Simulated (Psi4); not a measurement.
# OCS (carbonyl sulfide): B2PLYP/def2-TZVP (density fitting for correlation), part 2 of 2

Psi4 1.11. The steps go on from the part before.

## (3) The doublet cation

Input file input.dat:

```
memory 2200 MB

molecule {
  1 2
  O      0.921990     0.684410     0.582150
  C      0.096740     0.071800     0.061080
  S     -1.018720    -0.756210    -0.643230
  symmetry c1
  no_reorient
  no_com
}

set basis def2-TZVP
set reference uks
set puream true
set e_convergence 1e-09
set d_convergence 1e-08
set scf_type pk
set dft_radial_points 99
set dft_spherical_points 590
set num_frozen_docc 7
set maxiter 100

energy_value, wavefunction = energy('b2plyp', return_wfn=True)
```

Launch:

```bash
$ psi4 input.dat output.dat -n 1
```

output.dat:

```text
Psi4 1.11 release

   => Loading Basis Set <=

    Name: DEF2-TZVP
    Role: ORBITAL
    Keyword: BASIS

         ---------------------------------------------------------
                                   SCF
                              UKS Reference
                        1 Threads,   2098 MiB Core
         ---------------------------------------------------------

  ==> Geometry <==

    Molecular point group: c1
    Full point group: C_inf_v

    Geometry (in Angstrom), charge = 1, multiplicity = 2:

       Center              X                  Y                   Z               Mass
    ------------   -----------------  -----------------  -----------------  -----------------
         O            0.921990000000     0.684410000000     0.582150000000    15.994914619570
         C            0.096740000000     0.071800000000     0.061080000000    12.000000000000
         S           -1.018720000000    -0.756210000000    -0.643230000000    31.972071174400

  Running in c1 symmetry.

  Rotational constants: A = ************  B =      0.18440  C =      0.18440 [cm^-1]
  Rotational constants: A = ************  B =   5528.06859  C =   5528.06859 [MHz]
  Nuclear repulsion =   79.654995893813862

  Charge       = 1
  Multiplicity = 2
  Electrons    = 29
  Nalpha       = 15
  Nbeta        = 14

  ==> Algorithm <==

  SCF Algorithm Type is PK.
  DIIS enabled.
  MOM disabled.
  Fractional occupation disabled.
  Guess Type is SAD.
  Energy threshold   = 1.00e-09
  Density threshold  = 1.00e-08
  Integral threshold = 1.00e-12

  ==> Primary Basis <==

  Basis Set: DEF2-TZVP
    Blend: DEF2-TZVP
    Number of shells: 35
    Number of basis functions: 99
    Number of Cartesian functions: 114
    Spherical Harmonics?: true
    Max angular momentum: 3

  ==> DFT Potential <==

   => LibXC <=

    Version 7.1.2

   => Composite Functional: B2PLYP <=

    B2PLYP Double Hybrid Exchange-Correlation Functional

    Deriv               =              1
    GGA                 =           TRUE
    Meta                =          FALSE

    Exchange Hybrid     =           TRUE
    MP2 Hybrid          =           TRUE

   => Exchange Functionals <=

    0.4700     XC_GGA_X_B88

   => Exact (HF) Exchange <=

    0.5300               HF

   => Correlation Functionals <=

    0.7300     XC_GGA_C_LYP

   => MP2 Correlation <=

    0.2700       MP2

   => LibXC Density Thresholds  <==

    XC_GGA_C_LYP:  1.00E-14
    XC_GGA_X_B88:  1.00E-15

   => Molecular Quadrature <=

    Radial Scheme          =       TREUTLER
    Pruning Scheme         =           NONE
    Nuclear Scheme         =       TREUTLER

    Blocking Scheme        =         OCTREE
    BS radius alpha        =              1
    Pruning alpha          =              1
    Radial Points          =             99
    Spherical Points       =            590
    Total Points           =         165484
    Total Blocks           =           1278
    Max Points             =            256
    Max Functions          =             97
    Weights Tolerance      =       1.00E-15

  ==> Integral Setup <==

  Using in-core PK algorithm.
   Calculation information:
      Number of atoms:                   3
      Number of AO shells:              35
      Number of primitives:             67
      Number of atomic orbitals:       114
      Number of basis functions:        99

      Integral cutoff                 1.00e-12
      Number of threads:                 1

  Performing in-core PK
  Using 24507450 doubles for integral storage.
  We computed 182165 shell quartets total.
  Whereas there are 198765 unique shell quartets.

  ==> DiskJK: Disk-Based J/K Matrices <==

    J tasked:                  Yes
    K tasked:                  Yes
    wK tasked:                  No
    Memory [MiB]:             1175
    Schwarz Cutoff:          1E-12

  Cached 100.0% of DFT collocation blocks in 0.389 [GiB].

  Minimum eigenvalue in the overlap matrix is 7.4308669350E-04.
  Reciprocal condition number of the overlap matrix is 1.4179840027E-04.
    Using symmetric orthogonalization.

  ==> Pre-Iterations <==

  SCF Guess: Superposition of Atomic Densities via on-the-fly atomic UHF (no occupation information).

   -------------------------
    Irrep   Nso     Nmo
   -------------------------
     A         99      99
   -------------------------
    Total      99      99
   -------------------------

  ==> Iterations <==

                        Total Energy        Delta E     RMS |[F,P]|

   @UKS iter SAD:  -510.76111619955242   -5.10761e+02   0.00000e+00
   @UKS iter   1:  -510.73029052039192    3.08257e-02   4.59712e-03 DIIS/ADIIS
   @UKS iter   2:  -510.54973211056398    1.80558e-01   8.21427e-03 DIIS/ADIIS
   @UKS iter   3:  -510.81727747463117   -2.67545e-01   5.65915e-04 DIIS/ADIIS
   @UKS iter   4:  -510.81905698812182   -1.77951e-03   2.68327e-04 DIIS/ADIIS
   @UKS iter   5:  -510.81964959009287   -5.92602e-04   1.70258e-04 DIIS/ADIIS
   @UKS iter   6:  -510.81994569615722   -2.96106e-04   6.35633e-05 DIIS
   @UKS iter   7:  -510.82007302591705   -1.27330e-04   3.53676e-05 DIIS
   @UKS iter   8:  -510.82013049558049   -5.74697e-05   1.51238e-05 DIIS
   @UKS iter   9:  -510.82014122096081   -1.07254e-05   5.65370e-06 DIIS
   @UKS iter  10:  -510.82014212986024   -9.08899e-07   1.35063e-06 DIIS
   @UKS iter  11:  -510.82014218679751   -5.69373e-08   5.48402e-07 DIIS
   @UKS iter  12:  -510.82014219862384   -1.18263e-08   2.68338e-07 DIIS
   @UKS iter  13:  -510.82014220186062   -3.23678e-09   1.30214e-07 DIIS
   @UKS iter  14:  -510.82014220223328   -3.72665e-10   6.36311e-08 DIIS
   @UKS iter  15:  -510.82014220231525   -8.19682e-11   2.27711e-08 DIIS
   @UKS iter  16:  -510.82014220232622   -1.09708e-11   7.48218e-09 DIIS
  Energy and wave function converged.

  ==> Post-Iterations <==

   Electrons on quadrature grid:
      Nalpha   =   14.9999999968 ; deviation = -3.206e-09
      Nbeta    =   13.9999999977 ; deviation = -2.334e-09
      Ntotal   =   28.9999999945 ; deviation = -5.539e-09

   @Spin Contamination Metric:   3.772288451E-02
   @S^2 Expected:                7.500000000E-01
   @S^2 Observed:                7.877228845E-01
   @S   Expected:                5.000000000E-01
   @S   Observed:                5.000000000E-01

    Orbital Energies [Eh]
    ---------------------

    Alpha Occupied:

       1A    -90.547870     2A    -20.140197     3A    -11.081778
       4A     -8.749217     5A     -6.604038     6A     -6.592813
       7A     -6.587062     8A     -1.599804     9A     -1.274315
      10A     -0.939543    11A     -0.864279    12A     -0.856739
      13A     -0.845532    14A     -0.707576    15A     -0.663293

    Alpha Virtual:

      16A     -0.270084    17A     -0.255105    18A     -0.173214
      19A     -0.114752    20A     -0.019673    21A      0.018788
      22A      0.027668    23A      0.075845    24A      0.077199
      25A      0.098258    26A      0.108900    27A      0.112527
      28A      0.227615    29A      0.230310    30A      0.250551
      31A      0.345254    32A      0.375752    33A      0.385151
      34A      0.459857    35A      0.460030    36A      0.529433
      37A      0.657160    38A      0.696203    39A      0.893946
      40A      0.909799    41A      0.996893    42A      1.207906
      43A      1.211222    44A      1.214456    45A      1.226775
      46A      1.226906    47A      1.260553    48A      1.276537
      49A      1.276825    50A      1.285305    51A      1.337475
      52A      1.411599    53A      1.411772    54A      1.563242
      55A      1.577316    56A      1.580390    57A      1.595029
      58A      1.628719    59A      1.791115    60A      1.809629
      61A      2.080525    62A      2.101569    63A      2.120423
      64A      2.162436    65A      2.441301    66A      2.441302
      67A      2.467832    68A      2.719754    69A      2.721762
      70A      2.721828    71A      2.731826    72A      2.808964
      73A      2.809106    74A      2.879567    75A      3.030305
      76A      3.046054    77A      3.204394    78A      3.642839
      79A      3.653598    80A      3.791159    81A      4.567262
      82A      4.970242    83A      4.970244    84A      5.374243
      85A      5.374250    86A      6.136878    87A      6.137013
      88A      6.238971    89A      6.254678    90A      6.383335
      91A      6.622590    92A      6.639947    93A      6.992803
      94A      8.768174    95A      8.794671    96A      9.292468
      97A     20.510591    98A     22.791014    99A     44.081440

    Beta Occupied:

       1A    -90.540709     2A    -20.128336     3A    -11.086706
       4A     -8.742507     5A     -6.589135     6A     -6.582949
       7A     -6.577909     8A     -1.576234     9A     -1.233437
      10A     -0.922589    11A     -0.839609    12A     -0.836762
      13A     -0.803576    14A     -0.646575

    Beta Virtual:

      15A     -0.445341    16A     -0.255797    17A     -0.224893
      18A     -0.162451    19A     -0.107365    20A     -0.017191
      21A      0.024876    22A      0.027604    23A      0.110887
      24A      0.114725    25A      0.119733    26A      0.121692
      27A      0.123074    28A      0.232377    29A      0.253385
      30A      0.264230    31A      0.350029    32A      0.387000
      33A      0.391144    34A      0.458899    35A      0.459194
      36A      0.539392    37A      0.662409    38A      0.704198
      39A      0.910765    40A      0.911639    41A      0.999765
      42A      1.199437    43A      1.209612    44A      1.211039
      45A      1.251396    46A      1.251968    47A      1.287611
      48A      1.288621    49A      1.298430    50A      1.298947
      51A      1.342309    52A      1.450803    53A      1.451271
      54A      1.599864    55A      1.601891    56A      1.602628
      57A      1.603794    58A      1.634762    59A      1.812374
      60A      1.812859    61A      2.105066    62A      2.107282
      63A      2.125623    64A      2.165524    65A      2.431429
      66A      2.431437    67A      2.474410    68A      2.707227
      69A      2.707286    70A      2.733294    71A      2.735309
      72A      2.809038    73A      2.809276    74A      2.889248
      75A      3.047475    76A      3.047622    77A      3.205169
      78A      3.646422    79A      3.652216    80A      3.791265
      81A      4.574114    82A      4.992740    83A      4.992775
      84A      5.389246    85A      5.389539    86A      6.170734
      87A      6.171415    88A      6.258196    89A      6.258572
      90A      6.394049    91A      6.644881    92A      6.647566
      93A      7.001773    94A      8.799634    95A      8.799917
      96A      9.298251    97A     20.520413    98A     22.788239
      99A     44.090488

    Final Occupation by Irrep:
              A
    DOCC [    14 ]
    SOCC [     1 ]
    NA   [    15 ]
    NB   [    14 ]

  @UKS Final Energy:  -510.82014220232622

   => Energetics <=

    Nuclear Repulsion Energy =             79.6549958938138616
    One-Electron Energy =                -852.3491186330463734
    Two-Electron Energy =                 280.6489891038375504
    DFT Exchange-Correlation Energy =     -18.7750085669312909
    Empirical Dispersion Energy =           0.0000000000000000
    VV10 Nonlocal Energy =                  0.0000000000000000
    Total Energy =                       -510.8201422023262239

  UHF NO Occupations:
  HONO-2 :   13  A 1.9975637
  HONO-1 :   14  A 1.9844768
  HONO-0 :   15  A 1.0000000
  LUNO+0 :   16  A 0.0155232
  LUNO+1 :   17  A 0.0024363
  LUNO+2 :   18  A 0.0005562
  LUNO+3 :   19  A 0.0002035

Computation Completed

Properties will be evaluated at   0.000000,   0.000000,   0.000000 [a0]

Properties computed using the SCF density matrix

 Multipole Moments:

 ------------------------------------------------------------------------------------
     Multipole            Electronic (a.u.)      Nuclear  (a.u.)        Total (a.u.)
 ------------------------------------------------------------------------------------

 L = 1.  Multiply by 2.5417464519 to convert [e a0] to [Debye]
 Dipole X            :         14.7250561          -15.7662874           -1.0412313
 Dipole Y            :         10.9306712          -11.7036030           -0.7729318
 Dipole Z            :          9.2976312           -9.9550772           -0.6574460
 Magnitude           :                                                    1.4538987

 ------------------------------------------------------------------------------------

	total time  =         14 seconds =       0.23 minutes

   => Loading Basis Set <=

    Name: (DEF2-TZVP AUX)
    Role: RIFIT
    Keyword: DF_BASIS_MP2

	 --------------------------------------------------------
	                          DF-MP2
	      2nd-Order Density-Fitted Moller-Plesset Theory
	              UMP2 Wavefunction,   1 Threads

	 --------------------------------------------------------

	 --------------------------------------------------------
	                 NBF =    99, NAUX =   265
	 --------------------------------------------------------
	   CLASS    FOCC     OCC    AOCC    AVIR     VIR    FVIR
	   ALPHA       7      15       8      84      84       0
	    BETA       7      14       7      85      85       0
	 --------------------------------------------------------

	-----------------------------------------------------------
	 ==================> DF-MP2 Energies <====================
	-----------------------------------------------------------
	 Reference Energy          =    -510.8201422023262239 [Eh]
	 Singles Energy            =      -0.0000000000000000 [Eh]
	 Same-Spin Energy          =      -0.1656124245905956 [Eh]
	 Opposite-Spin Energy      =      -0.4584402368625781 [Eh]
	 Correlation Energy        =      -0.6240526614531737 [Eh]
	 Total Energy              =    -511.4441948637793871 [Eh]
	-----------------------------------------------------------
	 ================> DF-SCS-MP2 Energies <==================
	-----------------------------------------------------------
	 SCS Same-Spin Scale       =       0.3333333333333333 [-]
	 SCS Opposite-Spin Scale   =       1.2000000000000000 [-]
	 SCS Same-Spin Energy      =      -0.0552041415301985 [Eh]
	 SCS Opposite-Spin Energy  =      -0.5501282842350936 [Eh]
	 SCS Correlation Energy    =      -0.6053324257652922 [Eh]
	 SCS Total Energy          =    -511.4254746280915356 [Eh]
	-----------------------------------------------------------

    B2PLYP Energy Summary
    ---------------------
    DFT Reference Energy                  =  -510.8201422023262239
    Scaled MP2 Correlation                =    -0.1684942185923569
    @Final double-hybrid DFT total energy =  -510.9886364209185672

	total time  =          1 seconds =       0.02 minutes

    Psi4 run time: 0:00:15.13
```

Run time: 17 s. Hardware: 1 thread of AMD EPYC 7B13 (Zen 3), shared host; peak memory 0.8 GiB.

## (4) Results

The summary covers parts 1 to 2.

Level: B2PLYP/def2-TZVP (density fitting for correlation), 7 core orbitals frozen.

```
                                                                quantity          value
                                               singlet OCS: total energy  -511.40218 Eh
                          singlet OCS: HOMO energy (SCF part's orbitals)       -9.66 eV
                          singlet OCS: LUMO energy (SCF part's orbitals)        0.64 eV
                        singlet OCS: HOMO–LUMO gap (SCF part's orbitals)       10.29 eV
                                            doublet cation: total energy  -510.98864 Eh
doublet cation: HOMO energy (SCF part's orbitals) (highest over α and β)      -17.59 eV
 doublet cation: LUMO energy (SCF part's orbitals) (lowest over α and β)      -12.12 eV
                                                    doublet cation: ⟨S²⟩          0.788
                      vertical ionisation energy (to the doublet cation)      11.253 eV
```

The vertical ionisation energy comes to 11.25 eV (260 kcal/mol). The negative HOMO energy of the first species, 9.66 eV, lies 1.60 eV below that difference.
